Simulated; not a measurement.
Born–Oppenheimer molecular dynamics of H2MgS (4 atoms, charge 0, multiplicity 1). It starts at the highest image of a converged band, a first-order saddle point between two minima.

Method: RKS LDA/def2-mTZVP.

```yaml
ensemble: NVE (velocity Verlet)
time_step: 0.5 fs
steps_asked: 200
starting_velocities_drawn_for: 300 K
seed: 2806
```

Frames 5 fs apart, positions in Å, forces in eV/Å.

Velocities at 40.0 fs (Å/ps):

```
Mg 6.08 -5.95 11.22
S -4.33 2.45 -7.07
H 2.99 43.77 -57.09
H -12.04 21.84 11.48
```

```xyz
4
Properties=species:S:1:pos:R:3:forces:R:3 time_fs=40.0 energy_less_start_eV=-0.606 T=2647
Mg 1.049 -0.996 1.235 0.12 -0.03 0.15
S 0.088 0.380 -1.165 -3.24 0.14 -0.98
H -1.452 0.299 -1.723 2.72 -0.04 0.68
H -0.377 1.498 -0.521 0.40 -0.06 0.15
4
Properties=species:S:1:pos:R:3:forces:R:3 time_fs=45.0 energy_less_start_eV=-1.139 T=4694
Mg 1.079 -1.026 1.292 0.09 -0.08 0.17
S 0.054 0.395 -1.203 -1.02 1.07 0.14
H -1.141 0.500 -1.919 0.41 -0.23 -0.01
H -0.366 1.532 -0.486 0.52 -0.76 -0.30
4
Properties=species:S:1:pos:R:3:forces:R:3 time_fs=50.0 energy_less_start_eV=-1.157 T=4764
Mg 1.111 -1.057 1.350 0.04 -0.03 0.07
S 0.017 0.415 -1.237 1.03 -1.58 -0.17
H -0.828 0.700 -2.239 -0.59 0.42 -0.51
H -0.261 1.453 -0.485 -0.48 1.20 0.61
4
Properties=species:S:1:pos:R:3:forces:R:3 time_fs=55.0 energy_less_start_eV=-0.673 T=2909
Mg 1.143 -1.087 1.409 -0.05 0.09 -0.14
S -0.013 0.427 -1.271 -1.05 1.14 -1.52
H -0.706 0.961 -2.652 1.15 -0.60 2.63
H -0.226 1.540 -0.419 -0.04 -0.62 -0.97
4
Properties=species:S:1:pos:R:3:forces:R:3 time_fs=60.0 energy_less_start_eV=-1.222 T=5013
Mg 1.175 -1.118 1.467 -0.02 0.02 -0.04
S -0.048 0.446 -1.316 0.03 -0.13 -0.19
H -0.343 1.097 -2.505 0.04 -0.01 0.36
H -0.215 1.544 -0.528 -0.04 0.12 -0.13
4
Properties=species:S:1:pos:R:3:forces:R:3 time_fs=65.0 energy_less_start_eV=-1.146 T=4718
Mg 1.207 -1.148 1.524 -0.02 0.01 -0.03
S -0.085 0.460 -1.359 0.05 -0.24 -0.05
H 0.065 1.320 -2.391 0.11 -0.08 -0.79
H -0.218 1.584 -0.646 -0.15 0.31 0.86
4
Properties=species:S:1:pos:R:3:forces:R:3 time_fs=70.0 energy_less_start_eV=-0.616 T=2690
Mg 1.238 -1.177 1.581 -0.05 0.04 -0.08
S -0.119 0.473 -1.400 1.11 3.54 -1.33
H 0.434 1.537 -2.493 -1.02 -2.29 1.80
H -0.250 1.659 -0.610 -0.04 -1.29 -0.38
4
Properties=species:S:1:pos:R:3:forces:R:3 time_fs=75.0 energy_less_start_eV=-1.143 T=4708
Mg 1.269 -1.207 1.637 -0.01 0.02 -0.04
S -0.146 0.509 -1.451 -0.45 -1.46 -0.02
H 0.595 1.274 -2.232 0.70 0.58 -0.81
H -0.299 1.511 -0.608 -0.24 0.86 0.87
4
Properties=species:S:1:pos:R:3:forces:R:3 time_fs=80.0 energy_less_start_eV=-1.128 T=4651
Mg 1.299 -1.236 1.693 -0.02 0.02 -0.05
S -0.178 0.538 -1.501 0.34 0.26 0.01
H 0.958 1.105 -2.103 -0.73 -0.06 0.66
H -0.379 1.467 -0.483 0.42 -0.21 -0.62
4
Properties=species:S:1:pos:R:3:forces:R:3 time_fs=85.0 energy_less_start_eV=-0.701 T=3014
Mg 1.330 -1.265 1.748 -0.02 0.02 -0.05
S -0.211 0.564 -1.549 2.56 0.92 -0.46
H 1.262 1.027 -1.956 -2.93 -0.72 1.05
H -0.381 1.413 -0.457 0.39 -0.22 -0.54
4
Properties=species:S:1:pos:R:3:forces:R:3 time_fs=90.0 energy_less_start_eV=-0.939 T=3933
Mg 1.360 -1.294 1.803 -0.02 0.02 -0.04
S -0.228 0.595 -1.600 -3.31 -1.10 -0.68
H 1.004 0.807 -1.593 3.74 0.45 -0.28
H -0.305 1.335 -0.509 -0.41 0.64 1.00
4
Properties=species:S:1:pos:R:3:forces:R:3 time_fs=95.0 energy_less_start_eV=-0.874 T=3680
Mg 1.390 -1.323 1.857 -0.01 0.03 -0.04
S -0.256 0.623 -1.655 2.49 0.78 2.14
H 1.184 0.599 -1.250 -1.90 -0.29 -1.04
H -0.312 1.352 -0.429 -0.57 -0.52 -1.05
```

Of the whole run (100 fs, mean temperature of the second half 3822 K): The conserved energy stayed within 1 meV per atom of its start (net change 0.045 meV per atom), so the integration is sound. The system heated up, since it started high on the potential surface and ran downhill. A run of 0.1 ps of so small a system gives no equilibrium averages. The orbitals stay closed-shell, which can raise the energy where a bond breaks towards radicals; this wasn't checked here.

The run took 78 s on 1 thread of Arm Neoverse V2, on a shared host, peak memory 0.083 GiB.
